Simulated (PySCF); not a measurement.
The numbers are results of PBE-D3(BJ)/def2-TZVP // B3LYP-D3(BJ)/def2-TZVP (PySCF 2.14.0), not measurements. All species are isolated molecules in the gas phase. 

Reference species (SMILES): `C=C1CC1` (neutral, multiplicity 1).

| Quantity | Value |
|---|---|
| LUMO | -0.87 eV |
| HOMO–LUMO gap | 5.42 eV |

Changed species: `C1=CC1C`.

Q: What does the change do to the LUMO and HOMO–LUMO gap?

A: the LUMO drops by 0.08 eV, to -0.95 eV; the HOMO–LUMO gap falls by 0.29 eV, to 5.13 eV.
